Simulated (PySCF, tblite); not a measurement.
# CH₃BO, a complex of two parts: NMR shifts, interaction energy, infrared bands, spin-spin couplings and core binding energies, part 3 of 4

tblite 0.8.0 and PySCF 2.14.0. Atoms count from 0, parts from 1.

## (6) Interaction energy: wB97M-D3(BJ)/def2-TZVPD

The job: settings as JSON, then the geometry in Å.

```
{"job": {"kind": "inter", "xc": "wB97M-D3(BJ)", "basis": "def2-TZVPD", "pairs": false}, "charge": 0, "multiplicity": 1, "parts": [{"atoms": "0-3", "charge": 0, "multiplicity": 1}, {"atoms": "4-5", "charge": 0, "multiplicity": 1}]}
B      0.353985    -0.196124     0.481198
H     -0.537840    -0.892466     0.861218
H      0.111484     0.862697    -0.014276
H      1.486811    -0.528645     0.654887
C      0.274121    -1.770779    -2.810221
O      0.323041    -1.315273    -1.783482
```

Level: wB97M-D3(BJ)/def2-TZVPD interaction energy, counterpoise and uncorrected, gas phase.

Log:

```text
part 1, own basis, geometry of the cluster
coarse grid: 12600 points
cycle   1  E = -26.6120731627  dE = -2.357e-01  |g| = 9.486e-02  |ddm| = 1.132e+00
cycle   2  E = -26.6162066079  dE = -4.133e-03  |g| = 2.626e-02  |ddm| = 1.091e-01
cycle   3  E = -26.6165063568  dE = -2.997e-04  |g| = 7.841e-03  |ddm| = 3.336e-02
cycle   4  E = -26.6165366358  dE = -3.028e-05  |g| = 8.511e-04  |ddm| = 1.207e-02
cycle   5  E = -26.6165372204  dE = -5.847e-07  |g| = 1.184e-04  |ddm| = 1.632e-03
final grid: 27328 points
cycle   6  E = -26.6165287920  dE = -1.682e-08  |g| = 4.463e-05  |ddm| = 3.077e-04
cycle   7  E = -26.6165287933  dE = -1.303e-09  |g| = 1.306e-05  |ddm| = 6.555e-05
cycle   8  E = -26.6165287934  dE = -1.354e-10  |g| = 4.616e-06  |ddm| = 1.866e-05
converged SCF energy = -26.6165287934

part 2, own basis, geometry of the cluster
coarse grid: 10360 points
cycle   1  E = -113.3335036489  dE =  1.437e-01  |g| = 5.770e-01  |ddm| = 1.140e+00
cycle   2  E = -113.2546409713  dE =  7.886e-02  |g| = 9.245e-01  |ddm| = 6.514e-01
cycle   3  E = -113.3980551383  dE = -1.434e-01  |g| = 2.426e-02  |ddm| = 3.585e-01
cycle   4  E = -113.3981688994  dE = -1.138e-04  |g| = 6.910e-03  |ddm| = 2.331e-02
cycle   5  E = -113.3981809784  dE = -1.208e-05  |g| = 1.405e-03  |ddm| = 6.929e-03
cycle   6  E = -113.3981817139  dE = -7.355e-07  |g| = 2.656e-04  |ddm| = 2.459e-03
final grid: 22416 points
cycle   7  E = -113.3981661734  dE = -3.604e-08  |g| = 1.052e-04  |ddm| = 5.909e-04
cycle   8  E = -113.3981661762  dE = -2.751e-09  |g| = 7.114e-05  |ddm| = 1.816e-04
cycle   9  E = -113.3981661771  dE = -8.823e-10  |g| = 4.294e-05  |ddm| = 4.814e-05
cycle  10  E = -113.3981661774  dE = -3.155e-10  |g| = 6.522e-06  |ddm| = 2.694e-05
converged SCF energy = -113.3981661774

part 1, own basis, relaxed alone
coarse grid: 12600 points
cycle   1  E = -26.6121964320  dE = -2.356e-01  |g| = 9.472e-02  |ddm| = 1.132e+00
cycle   2  E = -26.6163197591  dE = -4.123e-03  |g| = 2.621e-02  |ddm| = 1.090e-01
cycle   3  E = -26.6166184993  dE = -2.987e-04  |g| = 7.830e-03  |ddm| = 3.335e-02
cycle   4  E = -26.6166486162  dE = -3.012e-05  |g| = 8.447e-04  |ddm| = 1.205e-02
cycle   5  E = -26.6166491940  dE = -5.778e-07  |g| = 1.167e-04  |ddm| = 1.628e-03
final grid: 27328 points
cycle   6  E = -26.6166319714  dE = -1.538e-08  |g| = 4.111e-05  |ddm| = 8.844e-04
cycle   7  E = -26.6166319725  dE = -1.138e-09  |g| = 1.171e-05  |ddm| = 1.421e-04
cycle   8  E = -26.6166319726  dE = -1.169e-10  |g| = 3.873e-06  |ddm| = 2.950e-05
converged SCF energy = -26.6166319726

part 2, own basis, relaxed alone
coarse grid: 10360 points
cycle   1  E = -113.3337491659  dE =  1.454e-01  |g| = 5.761e-01  |ddm| = 1.140e+00
cycle   2  E = -113.2556012865  dE =  7.815e-02  |g| = 9.216e-01  |ddm| = 6.501e-01
cycle   3  E = -113.3980561046  dE = -1.425e-01  |g| = 2.414e-02  |ddm| = 3.575e-01
cycle   4  E = -113.3981691309  dE = -1.130e-04  |g| = 6.870e-03  |ddm| = 2.326e-02
cycle   5  E = -113.3981810979  dE = -1.197e-05  |g| = 1.399e-03  |ddm| = 6.908e-03
cycle   6  E = -113.3981818277  dE = -7.299e-07  |g| = 2.650e-04  |ddm| = 2.453e-03
final grid: 22416 points
cycle   7  E = -113.3981642650  dE = -3.639e-08  |g| = 1.060e-04  |ddm| = 5.842e-04
cycle   8  E = -113.3981642677  dE = -2.694e-09  |g| = 7.401e-05  |ddm| = 1.821e-04
cycle   9  E = -113.3981642686  dE = -9.571e-10  |g| = 4.289e-05  |ddm| = 4.871e-05
cycle  10  E = -113.3981642690  dE = -3.138e-10  |g| = 6.577e-06  |ddm| = 2.734e-05
converged SCF energy = -113.3981642690

cluster
final grid: 49744 points
cycle   1  E = -140.0153984566  dE = -2.695e-03  |g| = 2.150e-02  |ddm| = 2.648e-01
cycle   2  E = -140.0155898343  dE = -1.914e-04  |g| = 1.883e-02  |ddm| = 4.119e-02
cycle   3  E = -140.0156526414  dE = -6.281e-05  |g| = 7.332e-03  |ddm| = 1.186e-02
cycle   4  E = -140.0156677561  dE = -1.511e-05  |g| = 1.315e-03  |ddm| = 7.089e-03
cycle   5  E = -140.0156684406  dE = -6.845e-07  |g| = 1.164e-04  |ddm| = 1.814e-03
cycle   6  E = -140.0156684499  dE = -9.232e-09  |g| = 2.093e-05  |ddm| = 5.788e-04
cycle   7  E = -140.0156684501  dE = -2.570e-10  |g| = 4.736e-06  |ddm| = 3.823e-05
converged SCF energy = -140.0156684501

part 1 in the basis of the cluster
final grid: 49744 points
cycle   1  E = -26.6165443697  dE = -1.553e-05  |g| = 5.876e-04  |ddm| = 5.327e-02
cycle   2  E = -26.6165445432  dE = -1.735e-07  |g| = 8.576e-05  |ddm| = 6.088e-03
cycle   3  E = -26.6165445494  dE = -6.228e-09  |g| = 1.053e-05  |ddm| = 1.219e-03
cycle   4  E = -26.6165445495  dE = -9.560e-11  |g| = 2.183e-06  |ddm| = 1.076e-04
converged SCF energy = -26.6165445495

part 2 in the basis of the cluster
final grid: 49744 points
cycle   1  E = -113.3981956928  dE = -3.005e-05  |g| = 7.523e-04  |ddm| = 1.865e-01
cycle   2  E = -113.3981958541  dE = -1.613e-07  |g| = 7.971e-05  |ddm| = 2.216e-02
cycle   3  E = -113.3981958566  dE = -2.514e-09  |g| = 3.893e-05  |ddm| = 3.185e-03
cycle   4  E = -113.3981958569  dE = -2.191e-10  |g| = 1.522e-05  |ddm| = 1.130e-04
converged SCF energy = -113.3981958569

Interaction energy (kcal/mol)
  counterpoise       -1.434
  uncorrected        -1.463
  dispersion part    -0.852
  deformation         0.064
  binding            -1.371

Decomposition of the uncorrected value (kcal/mol)
  electrostatic      -2.591
  Pauli               3.840
  orbital            -1.861
  dispersion         -0.852

Charge of each part in the cluster: -0.014 0.014
```

It took 22 s on 1 thread of Arm Neoverse N1, shared host; peak memory 0.62 GiB.

Contacts at this geometry (a selection, picked against the atoms' radii; other short pairs can be missing):

```csv
atoms,distance (Å),kind (by distance and angle),angle (°)
B0···O5,2.53,inside the van der Waals sum,–
```

The decomposition goes in steps from the parts' own densities: electrostatics between them unchanged, then the rise on making their orbitals orthogonal (called Pauli here; it holds the exchange-correlation between the parts too, so it can be small or negative at long range), then orbital relaxation, then the dispersion term. Charges of the parts share the cluster's density out in proportion to the parts' own densities.

The SCF energies in the log hold no dispersion term; the tabulated energies do.

The parts:

```csv
part,SMILES,deformation (kcal/mol),HOMO alone (eV),charge in the cluster (e)
1,B,0.06,-12.40,-0.014
2,[C-]#[O+],0.00,-13.35,0.014
```

## (7) Counterpoise and decomposition: PBE0-D3(BJ)/def2-TZVPD

The job: settings as JSON, then the geometry in Å.

```
{"job": {"kind": "inter", "xc": "PBE0", "basis": "def2-TZVPD", "disp": "d3bj"}, "charge": 0, "multiplicity": 1, "parts": [{"atoms": "0-3", "charge": 0, "multiplicity": 1}, {"atoms": "4-5", "charge": 0, "multiplicity": 1}]}
B      0.353985    -0.196124     0.481198
H     -0.537840    -0.892466     0.861218
H      0.111484     0.862697    -0.014276
H      1.486811    -0.528645     0.654887
C      0.274121    -1.770779    -2.810221
O      0.323041    -1.315273    -1.783482
```

Level: PBE0-D3(BJ)/def2-TZVPD interaction energy, counterpoise and uncorrected, gas phase.

Log:

```text
part 1, own basis, geometry of the cluster
coarse grid: 2952 points
cycle   1  E = -26.5639745348  dE = -2.388e-01  |g| = 8.496e-02  |ddm| = 1.107e+00
cycle   2  E = -26.5664604724  dE = -2.486e-03  |g| = 2.929e-02  |ddm| = 1.265e-01
cycle   3  E = -26.5667425553  dE = -2.821e-04  |g| = 1.029e-02  |ddm| = 3.367e-02
cycle   4  E = -26.5667772991  dE = -3.474e-05  |g| = 4.475e-04  |ddm| = 8.905e-03
cycle   5  E = -26.5667773720  dE = -7.288e-08  |g| = 6.228e-05  |ddm| = 6.972e-04
final grid: 27328 points
cycle   6  E = -26.5657783989  dE = -1.112e-05  |g| = 2.244e-03  |ddm| = 1.824e-02
cycle   7  E = -26.5657792874  dE = -8.885e-07  |g| = 1.394e-03  |ddm| = 2.786e-03
cycle   8  E = -26.5657799140  dE = -6.266e-07  |g| = 3.062e-05  |ddm| = 1.205e-03
cycle   9  E = -26.5657799143  dE = -3.580e-10  |g| = 3.635e-06  |ddm| = 3.450e-05
converged SCF energy = -26.5657799143

part 2, own basis, geometry of the cluster
coarse grid: 2176 points
cycle   1  E = -113.1783907281  dE =  2.047e-01  |g| = 5.434e-01  |ddm| = 1.159e+00
cycle   2  E = -112.9354789129  dE =  2.429e-01  |g| = 1.279e+00  |ddm| = 7.339e-01
cycle   3  E = -113.2310490272  dE = -2.956e-01  |g| = 2.450e-02  |ddm| = 5.076e-01
cycle   4  E = -113.2311856558  dE = -1.366e-04  |g| = 9.183e-03  |ddm| = 2.787e-02
cycle   5  E = -113.2312046173  dE = -1.896e-05  |g| = 1.496e-03  |ddm| = 6.489e-03
cycle   6  E = -113.2312049918  dE = -3.745e-07  |g| = 1.767e-04  |ddm| = 6.434e-04
final grid: 22416 points
cycle   7  E = -113.2312487504  dE =  3.524e-06  |g| = 1.042e-02  |ddm| = 1.932e-02
cycle   8  E = -113.2311784484  dE =  7.030e-05  |g| = 2.248e-02  |ddm| = 1.260e-02
cycle   9  E = -113.2312672316  dE = -8.878e-05  |g| = 2.440e-04  |ddm| = 8.934e-03
cycle  10  E = -113.2312672429  dE = -1.125e-08  |g| = 1.528e-05  |ddm| = 1.245e-04
cycle  11  E = -113.2312672429  dE = -3.411e-11  |g| = 4.762e-06  |ddm| = 1.137e-05
converged SCF energy = -113.2312672429

part 1, own basis, relaxed alone
coarse grid: 2952 points
cycle   1  E = -26.5641379849  dE = -2.388e-01  |g| = 8.481e-02  |ddm| = 1.107e+00
cycle   2  E = -26.5666153191  dE = -2.477e-03  |g| = 2.926e-02  |ddm| = 1.263e-01
cycle   3  E = -26.5668965192  dE = -2.812e-04  |g| = 1.031e-02  |ddm| = 3.370e-02
cycle   4  E = -26.5669314490  dE = -3.493e-05  |g| = 4.134e-04  |ddm| = 8.920e-03
cycle   5  E = -26.5669315136  dE = -6.461e-08  |g| = 1.350e-05  |ddm| = 6.864e-04
final grid: 27328 points
cycle   6  E = -26.5658784034  dE = -1.132e-05  |g| = 2.221e-03  |ddm| = 1.796e-02
cycle   7  E = -26.5658792714  dE = -8.680e-07  |g| = 1.372e-03  |ddm| = 2.770e-03
cycle   8  E = -26.5658798790  dE = -6.076e-07  |g| = 3.326e-05  |ddm| = 1.189e-03
cycle   9  E = -26.5658798794  dE = -4.213e-10  |g| = 3.535e-06  |ddm| = 3.813e-05
converged SCF energy = -26.5658798794

part 2, own basis, relaxed alone
coarse grid: 2176 points
cycle   1  E = -113.1785493946  dE =  2.064e-01  |g| = 5.430e-01  |ddm| = 1.159e+00
cycle   2  E = -112.9373127143  dE =  2.412e-01  |g| = 1.275e+00  |ddm| = 7.322e-01
cycle   3  E = -113.2310816727  dE = -2.938e-01  |g| = 2.468e-02  |ddm| = 5.061e-01
cycle   4  E = -113.2312204669  dE = -1.388e-04  |g| = 9.209e-03  |ddm| = 2.789e-02
cycle   5  E = -113.2312395350  dE = -1.907e-05  |g| = 1.496e-03  |ddm| = 6.504e-03
cycle   6  E = -113.2312399098  dE = -3.747e-07  |g| = 1.755e-04  |ddm| = 6.417e-04
final grid: 22416 points
cycle   7  E = -113.2312519444  dE =  3.401e-06  |g| = 1.011e-02  |ddm| = 2.108e-02
cycle   8  E = -113.2311861509  dE =  6.579e-05  |g| = 2.177e-02  |ddm| = 1.224e-02
cycle   9  E = -113.2312693169  dE = -8.317e-05  |g| = 2.514e-04  |ddm| = 8.652e-03
cycle  10  E = -113.2312693286  dE = -1.176e-08  |g| = 1.505e-05  |ddm| = 1.339e-04
cycle  11  E = -113.2312693287  dE = -3.431e-11  |g| = 5.185e-06  |ddm| = 1.188e-05
converged SCF energy = -113.2312693287

cluster
final grid: 49744 points
cycle   1  E = -139.7983885420  dE = -3.053e-03  |g| = 2.408e-02  |ddm| = 2.531e-01
cycle   2  E = -139.7981591760  dE =  2.294e-04  |g| = 4.566e-02  |ddm| = 3.863e-02
cycle   3  E = -139.7985437026  dE = -3.845e-04  |g| = 5.626e-03  |ddm| = 2.041e-02
cycle   4  E = -139.7985490875  dE = -5.385e-06  |g| = 7.726e-04  |ddm| = 3.389e-03
cycle   5  E = -139.7985492462  dE = -1.587e-07  |g| = 9.166e-05  |ddm| = 9.505e-04
cycle   6  E = -139.7985492483  dE = -2.148e-09  |g| = 2.276e-05  |ddm| = 9.021e-05
cycle   7  E = -139.7985492485  dE = -1.468e-10  |g| = 2.536e-06  |ddm| = 1.899e-05
converged SCF energy = -139.7985492485

part 1 in the basis of the cluster
final grid: 49744 points
cycle   1  E = -26.5658004161  dE = -2.032e-05  |g| = 2.570e-04  |ddm| = 9.221e-02
cycle   2  E = -26.5658004391  dE = -2.303e-08  |g| = 4.218e-05  |ddm| = 2.815e-03
cycle   3  E = -26.5658004396  dE = -5.122e-10  |g| = 1.656e-05  |ddm| = 1.268e-04
converged SCF energy = -26.5658004396

part 2 in the basis of the cluster
final grid: 49744 points
cycle   1  E = -113.2313099025  dE = -4.305e-05  |g| = 3.063e-04  |ddm| = 1.787e-01
cycle   2  E = -113.2313099231  dE = -2.061e-08  |g| = 8.362e-05  |ddm| = 6.258e-03
cycle   3  E = -113.2313099199  dE =  3.201e-09  |g| = 1.597e-04  |ddm| = 2.918e-04
cycle   4  E = -113.2313099244  dE = -4.531e-09  |g| = 3.679e-06  |ddm| = 6.762e-05
cycle   5  E = -113.2313099244  dE = -2.416e-12  |g| = 1.043e-06  |ddm| = 7.715e-06
converged SCF energy = -113.2313099244

Interaction energy (kcal/mol)
  counterpoise       -1.530
  uncorrected        -1.570
  dispersion part    -0.627
  deformation         0.064
  binding            -1.466

Decomposition of the uncorrected value (kcal/mol)
  electrostatic      -2.423
  Pauli               3.497
  orbital            -2.016
  dispersion         -0.627

Charge of each part in the cluster: -0.014 0.014
```

Wall time 9.5 s (1 thread of Arm Neoverse N1, shared host); peak memory 0.62 GiB.

Counterpoise interaction energy: -1.53 kcal/mol.

## (8) Infrared spectrum: PBE0-D3(BJ)/def2-TZVPD

The job: settings as JSON, then the geometry in Å.

```
{"job": {"kind": "irdft", "xc": "PBE0", "basis": "def2-TZVPD", "disp": "d3bj", "grid": 2}, "charge": 0, "multiplicity": 1, "parts": [{"atoms": "0-3", "charge": 0, "multiplicity": 1}, {"atoms": "4-5", "charge": 0, "multiplicity": 1}]}
B      0.353985    -0.196124     0.481198
H     -0.537840    -0.892466     0.861218
H      0.111484     0.862697    -0.014276
H      1.486811    -0.528645     0.654887
C      0.274121    -1.770779    -2.810221
O      0.323041    -1.315273    -1.783482
```

Level: PBE0-D3(BJ)/def2-TZVPD harmonic vibrations by differences of gradients, gas phase.

Log:

```text
coarse grid: 5120 points
cycle   1  E = -139.7502892852  dE = -1.200e-02  |g| = 5.260e-01  |ddm| = 1.628e+00
cycle   2  E = -139.5327247904  dE =  2.176e-01  |g| = 1.221e+00  |ddm| = 7.046e-01
cycle   3  E = -139.8012500274  dE = -2.685e-01  |g| = 3.279e-02  |ddm| = 4.842e-01
cycle   4  E = -139.8015178976  dE = -2.679e-04  |g| = 1.130e-02  |ddm| = 3.590e-02
cycle   5  E = -139.8015550101  dE = -3.711e-05  |g| = 1.904e-03  |ddm| = 9.767e-03
cycle   6  E = -139.8015558943  dE = -8.842e-07  |g| = 2.012e-04  |ddm| = 1.566e-03
final grid: 49744 points
cycle   7  E = -139.8005397231  dE = -1.463e-05  |g| = 9.721e-03  |ddm| = 4.307e-02
cycle   8  E = -139.8004838507  dE =  5.587e-05  |g| = 2.034e-02  |ddm| = 1.178e-02
cycle   9  E = -139.8005562422  dE = -7.239e-05  |g| = 9.164e-04  |ddm| = 8.107e-03
cycle  10  E = -139.8005564701  dE = -2.279e-07  |g| = 7.091e-05  |ddm| = 7.569e-04
cycle  11  E = -139.8005564718  dE = -1.661e-09  |g| = 1.296e-05  |ddm| = 6.869e-05
cycle  12  E = -139.8005564718  dE = -3.558e-11  |g| = 4.003e-06  |ddm| = 1.197e-05
converged SCF energy = -139.8005564718

mode    cm-1     km/mol
  1      40.1      0.18
  2      52.0      0.14
  3      85.9      3.80
  4     365.0      0.00
  5     365.7      0.00
  6    1132.6    135.78
  7    1182.6     11.26
  8    1183.8     11.28
  9    2230.5    122.46
 10    2554.8      0.50
 11    2687.7    119.12
 12    2690.8    118.82
```

It took 4.2 min on 1 thread of Arm Neoverse N1, shared host; peak memory 0.67 GiB.

The strongest bands and the atoms that carry them:

```csv
cm⁻¹,km/mol,atoms
1133,135.8,"H2 27 %, H1 27 %, H3 27 %, B0 19 %"
1183,11.3,"H3 59 %, H1 21 %, H2 11 %"
1184,11.3,"H2 50 %, H1 39 %"
2230,122.5,"C4 57 %, O5 43 %"
2688,119.1,"H2 53 %, H1 32 %, B0 12 %"
2691,118.8,"H3 57 %, H1 27 %, B0 12 %"
```

Strongest bands of the parts alone (cm⁻¹, km/mol): part 1: 1145 (79), 2693 (123), 2693 (123); part 2: 2238 (82).

On forming the cluster at 298.15 K and 1 atm (harmonic, kcal/mol): zero-point energy +1.25, all enthalpy terms beyond the electronic energy +1.14, −TΔS +6.60.

(Continued in part 4 of 4.)
